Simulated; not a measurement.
in.yaml

```yaml
crystal:
  periodic: [false, false, false]
  atoms:
    - {symbol: B, position_ang: [0.000000, -0.066400, -0.270086]}
    - {symbol: H, position_ang: [0.000000, 1.489151, 2.089265]}
    - {symbol: H, position_ang: [0.000000, -0.776956, 0.807636]}
basis:
  gaussian: {orbitals: def2-SVP}
total_charge: 1
magnetization: {spin_polarized: false, initial_magnetization: 2}
correlation: {method: fic_nevpt4_sd, electrons: outside_noble_gas, active_space: {window: {electrons: 2, orbitals: 5}}}
```

```sh
$ dft run in.yaml --threads 1 --pin off --events-out ev --progress --plain --max-ram 2393MiB
```

Output:

```
251 factors; integrals over basis functions are off by at most 6.4e-4 eV
mean field evaluation 1: about -686.7131 eV, gradient 6.9e0 eV
mean field evaluation 2: about -686.7139 eV, gradient 6.9e0 eV
mean field evaluation 4: about -688.0364 eV, gradient 1.1e0 eV
mean field evaluation 8: about -688.0722 eV, gradient 7.5e-4 eV
mean field -688.07216504 eV, -25.2861856731 hartree, gradient 1.8e-6 eV, S^2 2.000000; 0 other end points of the search recorded, 0 dependent functions left out
reference -688.07216504 eV, -25.2861856731 hartree; 4, 2 occupied and 20, 22 virtual orbitals, 251 factors
state -688.07816215 eV, -25.2864060629 hartree
state -688.07816215 eV, -25.2864060629 hartree; corrected -689.32438048 eV, -25.3322037417 hartree
WARN: 1 active orbitals are nearly empty or full. The corrections depend on them more than the energy does, and are more stable in an active space without them
Total energy: -689.32438048 eV, -25.3322037417 hartree
```

Natural occupations: 0.9997 0.9997 0.0003 0.0003 0.0000.

Ran on 1 thread of Intel Xeon Platinum 8259CL, shared host: 0.72 s wall, 0.1 GiB peak host memory.
